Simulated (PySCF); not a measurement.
## Calculated properties of `C=COCC`

Compound: C4H8O.
SMILES with atom numbers: `[CH2:1]=[CH:2][O:3][CH2:4][CH3:5]` (hydrogens: H6, H7 on C1; H8 on C2; H9, H10 on C4; H11, H12, H13 on C5)

Geometry (GFN2-xTB, Å), atoms numbered from 1 in this order:
```
atom  x, y, z in Å
C1     1.954   -0.518   -0.979
C2     1.507   -0.671    0.258
O3     0.306   -0.331    0.774
C4    -0.635    0.276   -0.092
C5    -1.895    0.566    0.708
H6     2.944   -0.844   -1.235
H7     1.375   -0.075   -1.769
H8     2.116   -1.119    1.032
H9    -0.217    1.207   -0.500
H10   -0.858   -0.400   -0.929
H11   -2.639    1.034    0.069
H12   -1.663    1.232    1.535
H13   -2.300   -0.358    1.111
```

Among its groups: C=C double bond and ether.

**GFN2-xTB geometry**

- Point group of the GFN2-xTB geometry: Cs
- Rotational constants A, B, C of the GFN2-xTB geometry: 16.875, 2.790, 2.468 GHz

From CAM-B3LYP/def2-SVPD ground state and vertical TDDFT (core frozen in the response) (PySCF):

* Dipole moment: 1.04 D
* HOMO energy: -8.11 eV
* LUMO energy: 1.42 eV
* HOMO–LUMO gap: 9.53 eV
* Lowest singlet excitation: 6.63 eV (187 nm, f = 0.052)
* Strongest line among the 8 lowest singlet transitions: S3 at 7.21 eV (172 nm, f = 0.331)
* Lowest triplet excitation (Tamm–Dancoff): 4.51 eV
* Static isotropic polarisability: 55.3 au
* Electronic spatial extent ⟨r²⟩ about the centre of nuclear charge: 529 bohr²

Monoisotopic mass (most abundant isotopes): 72.0575 u.

No computed singlet falls in the visible range (750 to 380 nm, 1.65 to 3.26 eV); S1 lies 3.37 eV above its blue end. The largest Löwdin shares of the HOMO are 0.36 on C1, 0.27 on O3, 0.23 on C2 and 0.04 on H7. S1 lies 2.90 eV below the HOMO–LUMO gap; its leading configuration is HOMO→LUMO, weight 0.69. The polarisability is 8.20 Å³ as a volume (1 au = 0.148185 Å³), or 1.38 au for each of the 40 electrons. The principal polarisabilities are 44.0, 52.9 and 69.1 au; their mean is the isotropic value. The dipole equals about 3.5 × 10⁻³⁰ C·m (1 D = 3.33564 × 10⁻³⁰ C·m).

The structure is a single GFN2-xTB conformer in the gas phase; no vibrational or solvent corrections.

For the TDDFT job (CAM-B3LYP/def2-SVPD), hardware: one thread of an Arm Neoverse V2, on a shared host. Cost: 18 s of wall time.
